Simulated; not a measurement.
# One elementary step

Start structure (C$_{2}$H$_{7}$Al, closed shell), relaxed at PBE0-D4/def2-TZVP:

```csv
atom,x (Å),y (Å),z (Å)
Al1,0.5622,0.1741,-0.3702
H2,1.8483,0.5442,-1.2381
C3,-1.2051,0.4979,-1.1380
H4,-1.3178,-0.0304,-2.0912
C5,0.8179,-0.6037,1.4040
H6,-2.0262,0.1918,-0.4853
H7,-1.3380,1.5615,-1.3663
H8,-0.0904,-0.6003,2.0117
H9,1.1434,-1.6471,1.3119
H10,1.6059,-0.0881,1.9617
```

The step: C₂H₇Al ([CH3][AlH][CH3]) → C₂H₅Al ([CH2][Al][CH3]) + H₂; bonds formed: H2–H4; bonds broken: Al1–H2, C3–H4. Basis: def2-TZVPP and def2-QZVPP; cores frozen in the correlated methods. Extrapolation: Hartree–Fock as exp(−7.88 √X), correlation as X^−2.97. Energies below are by CCSD(T) at an estimated basis limit (MP2 extrapolated from triple and quadruple zeta, plus CCSD(T) − MP2 in triple zeta).

(1) What are the electronic barrier and the energy of the step, from the start structure to the end structure? (An estimate is asked for; the value comes from the calculation.)

T1 diagnostic: at most 0.015. The restricted Hartree–Fock reference is unstable towards an unrestricted one at one or more of these structures.

Results:

(1) The calculation gives: Barrier 298.0 kJ/mol; step energy 270.4 kJ/mol (uphill); reverse barrier, their difference, 27.5 kJ/mol. Barrier and step energy count from the start structure, the reverse barrier from the end structure.

The saddle point: One imaginary mode of 796i cm⁻¹.
```json
{"pair": "H2–H4", "start (Å)": "3.33", "saddle (Å)": "0.92", "end (Å)": "0.77"}
{"pair": "Al1–H2", "start (Å)": "1.60", "saddle (Å)": "1.81", "end (Å)": "2.11"}
{"pair": "C3–H4", "start (Å)": "1.10", "saddle (Å)": "1.77", "end (Å)": "2.75"}
```

Zero-point energy (harmonic, PBE0-D4): ZPE is 201.6 kJ/mol at the start and 192.3 kJ/mol at the saddle, so the barrier goes from 298.0 to 288.7 kJ/mol.

Labels in which every atom is bracketed show which atoms are joined, not bond orders.

For scale, one of the runs: CCSD(T)/def2-TZVPP, 202 basis functions, launched by `dft run in.yaml --threads 2 --pin off --events-out ev --progress --plain --max-ram 4352MiB`. The run took 53 s on 2 CPU threads of an Arm Neoverse V1 (shared host), with 2.4 GiB of host memory at its peak.
